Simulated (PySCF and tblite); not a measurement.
Values are calculated unless marked as measured or tabulated.
C₅H₁₀O, numbered as in [CH3:1][C@H:2]([OH:3])[CH:4]1[CH2:5][CH2:6]1.

Level: B3LYP-D3(BJ)/def2-TZVP (IEF-PCM, chloroform)//GFN2-xTB, thermal terms from GFN2-xTB, symmetry numbers and mirror pairs counted. Conformers within 2.5 kcal/mol (GFN2-xTB free energy) were kept, 4 at most. Of two unlike H on one atom, a is the less shielded (B3LYP/pcSseg-1 (IEF-PCM, chloroform)). Run with PySCF (density fitting) and tblite.

An NOE distance is ⟨r⁻⁶⟩^(−1/6) over all pairs of like atoms and, for the average, over conformers.

Torsions listed: C1–C2–O3–H3, O3–C2–C4–C5.

```
conformer        shape  weight %
        1  -172°, 154°      81.1
        2    52°, 157°      14.2
        3   -66°, -80°       2.5
        4    -59°, 27°       2.2
```

**Question.** Which H–H contacts under 3.5 Å would NOEs report (pairs on one atom left out) at 298.15 K?

**Answer.** 
```csv
pair,in 1 (Å),in 2 (Å),in 3 (Å),in 4 (Å),average (Å)
H2 ··· H3,2.37,2.36,2.80,2.80,2.38
H4 ··· H5a,2.51,2.52,2.48,2.51,2.51
H4 ··· H6a,2.51,2.51,2.48,2.50,2.51
H5b ··· H6b,2.51,2.51,2.51,2.51,2.51
H5a ··· H6a,2.53,2.53,2.53,2.54,2.53
H2 ··· H5b,2.52,2.55,3.89,3.18,2.54
H2 ··· H6b,2.54,2.50,3.35,3.84,2.55
H1 ··· H2,2.60,2.61,2.59,2.61,2.60
H3 ··· H6b,2.83,4.05,4.23,2.19,2.86
H3 ··· H4,2.87,3.49,2.96,3.66,2.93
H1 ··· H4,2.92,2.96,3.94,2.94,2.94
H2 ··· H4,3.07,3.07,2.43,2.48,3.01
H4 ··· H5b,3.10,3.10,3.10,3.09,3.10
H4 ··· H6b,3.10,3.09,3.10,3.10,3.10
H5b ··· H6a,3.10,3.10,3.10,3.11,3.10
H5a ··· H6b,3.10,3.10,3.10,3.10,3.10
H1 ··· H3,3.62,2.73,2.86,2.79,3.29
H1 ··· H5b,3.41,3.27,2.62,4.60,3.34
```

Longer pairs under the limit may be missing.

**Question.** In a model where alignment follows shape alone (order matrix 0.002 × (3G/tr G − 1)/2, G the second moments of the atom positions; splitting J + 2D), what are the one-bond C–H dipolar couplings D?

**Answer.** H1 2.5 Hz (2.7 in conformer 1), H2 12.8 Hz (12.9 in conformer 1), H4 14.0 Hz (14.3 in conformer 1), H5b 11.4 Hz (11.6 in conformer 1), H5a 2.5 Hz (3.2 in conformer 1), H6a -3.3 Hz (-3.2 in conformer 1), H6b 11.5 Hz (11.8 in conformer 1).

The cap on conformers cut off some of the population, so the set may be incomplete.

The calculation behind this (16 atoms in its input) took 1.7 min (wall time) on one thread of AMD EPYC 9R45. The host was shared with other jobs.
